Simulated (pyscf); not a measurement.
**Rearrangement: C⁻≡N⁺–CH₃ (SMILES [C-]#[N+]C) -> C₂H₃N (SMILES [C]1CN1) [singlet]**

Gas phase, singlet surface, charge 0. Bonds broken: C1–H4. Bonds formed: C1–C3, N2–H4. Optimised with ωB97X-D3(BJ)/def2-SVP in PySCF. Correlated levels are frozen-core, on RHF or UHF. ΔMP2 is the change of the MP2 total energy from the triple- to the quadruple-zeta basis.

Transition state (Å):

```xyz
6

C     -0.5093     1.2397    -0.2899
N      0.3277     2.5905    -0.6977
C     -0.7548     2.2791    -1.3352
H      0.7729     2.0305     0.1225
H     -0.0462     0.2915    -0.5816
H     -1.0618     1.2938     0.6537
```

One imaginary mode, 782i cm⁻¹; descent along it reached the two sides named.

```json
[
 {"bond": "C1–H4", "change": "breaks", "reactant side (Å)": "1.100", "saddle": "1.562", "product side": "2.335"},
 {"bond": "C1–C3", "change": "forms", "reactant side (Å)": "2.592", "saddle": "1.494", "product side": "1.561"},
 {"bond": "N2–H4", "change": "forms", "reactant side (Å)": "2.071", "saddle": "1.088", "product side": "1.016"}
]
```

Electronic energies relative to the reactant's lowest minimum found (kcal/mol):

```json
[
 {"level": "ωB97X-D3(BJ)/def2-TZVP", "barrier": "82.4", "reaction energy": "+51.4", "reverse barrier": "31.0"},
 {"level": "PBE/def2-TZVP", "barrier": "73.7", "reaction energy": "+48.4", "reverse barrier": "25.3"},
 {"level": "r²SCAN/def2-TZVP", "barrier": "76.8", "reaction energy": "+50.7", "reverse barrier": "26.1"},
 {"level": "B3LYP-D3(BJ)/def2-TZVP", "barrier": "83.1", "reaction energy": "+54.0", "reverse barrier": "29.1"},
 {"level": "PBE0-D3(BJ)/def2-TZVP", "barrier": "78.1", "reaction energy": "+49.0", "reverse barrier": "29.1"},
 {"level": "M06-2X/def2-TZVP", "barrier": "82.0", "reaction energy": "+51.2", "reverse barrier": "30.8"},
 {"level": "ωB97M-D3(BJ)/def2-TZVP", "barrier": "81.9", "reaction energy": "+52.3", "reverse barrier": "29.7"},
 {"level": "HF/def2-TZVP", "barrier": "96.9", "reaction energy": "+59.3", "reverse barrier": "37.6"},
 {"level": "MP2/def2-QZVPP", "barrier": "81.1", "reaction energy": "+54.8", "reverse barrier": "26.3"},
 {"level": "CCSD/def2-TZVPP", "barrier": "84.6", "reaction energy": "+54.5", "reverse barrier": "30.1"},
 {"level": "CCSD(T)/def2-TZVPP", "barrier": "81.6", "reaction energy": "+54.1", "reverse barrier": "27.5"},
 {"level": "CCSD(T)/def2-TZVPP + ΔMP2(QZVPP)", "barrier": "81.0", "reaction energy": "+53.5", "reverse barrier": "27.5"}
]
```

With CCSD(T)/def2-TZVPP + ΔMP2(QZVPP) energies and thermal terms (ideal gas, 1 atm, RRHO with modes under 100 cm⁻¹ raised to 100, one conformer, R ln 2 for rigid chiral ones), in kcal/mol:

| T (K) | ΔH‡ | ΔG‡ | ΔH | ΔG |
|---|---|---|---|---|
| 298 | 77.4 | 77.3 | +53.0 | +52.8 |
| 600 | 77.2 | 77.2 | +52.9 | +52.7 |
| 900 | 77.1 | 77.2 | +53.1 | +52.5 |
| 1200 | 76.9 | 77.3 | +53.2 | +52.3 |

The same reactants have a lower exit, to H₃C–C≡N (barrier +39.0 kcal/mol at ωB97M-D3(BJ), against +81.9 kcal/mol here). C⁻≡N⁺–CH₃ lies 22.5 kcal/mol over its isomer H₃C–C≡N, and others may lie lower still (electronic energy, ωB97M-D3(BJ)). cyclic C₂H₃N (SMILES [C]1CN1) [singlet] lies 74.8 kcal/mol over its isomer H₃C–C≡N, and others may lie lower still (electronic energy, ωB97M-D3(BJ)). This is the saddle that the search found; another between the same sides may lie lower. The CCSD(T) − MP2 part came from the unnamed code, without density fitting, on the same reference.
